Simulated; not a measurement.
## Energy profile

The step: C₂H₃N (CC#N) + HS → C₂H₂N ([CH2][C][N]) + H₂S; bonds formed: H1–S5; bonds broken: H1–C2 (atoms numbered as in the saddle structure below).

| atom | x (Å) | y (Å) | z (Å) |
| --- | --- | --- | --- |
| H1 | 0.7354 | 0.0268 | 0.5045 |
| C2 | -0.3796 | 0.8289 | -0.0142 |
| C3 | -1.1593 | -0.0523 | -0.7827 |
| N4 | -1.7709 | -0.8109 | -1.4054 |
| S5 | 1.8468 | -0.8313 | 0.9972 |
| H6 | -0.8023 | 1.1481 | 0.9334 |
| H7 | 0.1955 | 1.5687 | -0.5614 |
| H8 | 1.3345 | -1.8780 | 0.3285 |

Electronic energies by CCSD(T) at an estimated basis limit (MP2 extrapolated from triple and quadruple zeta, plus CCSD(T) − MP2 in triple zeta), on PBE0-D4/def2-TZVP structures; C2H4NS, doublet; no counterpoise correction; spin–orbit coupling, which lowers free halogen atoms and radicals such as OH and SH, is left out. Computed with an electronic-structure code (basis: def2-TZVPP and def2-QZVPP); correlated methods freeze the cores; orbitals are unrestricted. Extrapolation: Hartree–Fock as exp(−7.88 √X), correlation as X^−2.97.

Give the profile in kJ/mol, counted from the separated reactants. (Judge from chemistry; the value comes from the calculation.)

The calculation gives:
```tsv
point	kJ/mol
separated: C2H3N (linked as [CH3][C][N]; H1, C2, C3, N4, H6, H7; singlet) + HS (S5, H8; doublet)	0.0
start structure	-12.5
saddle	74.7
end structure	24.3
separated: H2S (H1, S5, H8; singlet) + C2H2N (linked as [CH2][C][N]; C2, C3, N4, H6, H7; doublet)	36.2
```

T1 diagnostic: at most 0.035. ⟨S²⟩ of the unrestricted Hartree–Fock references: 0.76 to 0.93 (a pure state has 0.75). The unrestricted reference is spin-contaminated, which hurts MP2 most.

For scale, one of the runs: CCSD(T)/def2-TZVPP, 191 basis functions, launched by `dft run in.yaml --threads 4 --pin off --events-out ev --progress --plain --max-ram 9574MiB`. Hardware: 4 CPU threads of an Arm Neoverse V1, shared host. Wall time 2.6 min; peak host memory 5.4 GiB.
